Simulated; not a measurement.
**A relaxation, step by step**

C4H10OS (SMILES C=C.CS(C)=O), closed shell, PBE0-D4/def2-TZVP. Settings:

```yaml
hamiltonian: {xc: pbe0, dispersion: d4}
relax: {f_tol: 0.005, max_steps: 200}
```

Start (the SMILES describes the start alone):

C1  (-0.059, 0.822, -2.453)
C2  (0.083, -0.473, -2.123)
H3  (-0.750, 1.156, -3.246)
H4  (0.529, 1.611, -1.953)
H5  (0.769, -0.805, -1.321)
H6  (-0.499, -1.255, -2.642)
C7  (0.626, 1.126, 1.507)
S8  (0.766, -0.690, 1.803)
C9  (-0.993, -1.088, 1.406)
O10  (1.622, -1.257, 0.678)
H11  (1.654, 1.525, 1.599)
H12  (0.239, 1.295, 0.482)
H13  (-0.033, 1.586, 2.270)
H14  (-1.232, -0.710, 0.392)
H15  (-1.660, -0.649, 2.173)
H16  (-1.063, -2.192, 1.427)
(Å)

```csv
step,energy less the last (meV),largest force component (eV/Å)
1,151.2,1.457
2,34.6,1.079
3,27.4,0.726
4,3.4,0.215
5,1.3,0.093
6,0.6,0.012
7,0.5,0.015
8,0.3,0.017
9,0.2,0.015
10,0.2,0.014
11,0.1,0.023
12 (rejected trial),0.1,0.048
13,0.1,0.007
14,0.0,0.009
15,0.0,0.007
16,0.0,0.004
```

Step 4, positions (Å) and forces (eV/Å):

```csv
atom,x,y,z,Fx,Fy,Fz
C1,-0.056,0.822,-2.503,0.017,0.073,-0.062
C2,0.074,-0.460,-2.204,0.215,-0.179,0.192
H3,-0.752,1.170,-3.258,-0.026,0.009,0.002
H4,0.556,1.579,-2.024,0.000,0.030,0.033
H5,0.784,-0.809,-1.448,-0.177,0.072,-0.178
H6,-0.519,-1.216,-2.709,-0.025,-0.007,0.014
C7,0.610,1.097,1.538,-0.025,-0.127,0.037
S8,0.744,-0.671,1.842,0.029,-0.016,-0.031
C9,-0.964,-1.077,1.446,0.112,0.057,0.048
O10,1.583,-1.229,0.752,-0.001,-0.002,0.015
H11,1.612,1.506,1.646,0.052,0.038,0.006
H12,0.241,1.253,0.525,-0.019,0.040,-0.067
H13,-0.057,1.541,2.276,-0.033,0.049,0.030
H14,-1.189,-0.727,0.440,-0.040,0.008,-0.066
H15,-1.622,-0.619,2.184,-0.059,0.013,0.025
H16,-1.045,-2.161,1.497,-0.019,-0.059,0.002
```

Last step (16):

C1  (0.022, 0.841, -2.501)
C2  (0.042, -0.446, -2.189)
H3  (-0.693, 1.252, -3.206)
H4  (0.736, 1.538, -2.072)
H5  (0.757, -0.853, -1.480)
H6  (-0.665, -1.140, -2.634)
C7  (0.564, 1.104, 1.500)
S8  (0.759, -0.653, 1.832)
C9  (-0.942, -1.114, 1.473)
O10  (1.597, -1.207, 0.740)
H11  (1.552, 1.553, 1.599)
H12  (0.188, 1.238, 0.484)
H13  (-0.116, 1.543, 2.232)
H14  (-1.197, -0.799, 0.460)
H15  (-1.608, -0.656, 2.207)
H16  (-0.997, -2.200, 1.555)
(Å)

The run took 21 s on 2 CPU threads of an AMD EPYC 7R13 and a share of one NVIDIA H100 (shared host), with 0.89 GiB of host memory at its peak.
